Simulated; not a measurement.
Trial structure: Water (intended: SMILES O), every atom displaced at random, sigma 0.20 A.

```xyz
3

O     -0.1007     0.4273    -0.0202
H     -0.8621    -0.0461     0.0373
H      0.9628    -0.3812    -0.0171
```
Charge 0, spin multiplicity 1.

Problem. Describe the outcome of relaxing it with r2SCAN/def2-TZVP, restricted.

Solution. After 7 energy evaluations the energy has fallen by 44.4 kcal/mol and the intended bonds are there. Against the start: Newly counted as bonds: O1–H3 (1.34 → 0.96 Å). The end point (C2v): minimum.

Final geometry:
Bond lengths (Å): O1–H2 0.962, O1–H3 0.962; angles (°): H2–O1–H3 104.5.

Bonds are judged by distance (1.2 times the sum of covalent radii, 1.32 for bridging hydrogen, 1.5 where pieces are held stiffly; atoms across a flat four-ring of two O, N, S or halogen bridges, and doubly bridged s-block atoms, are not joined).
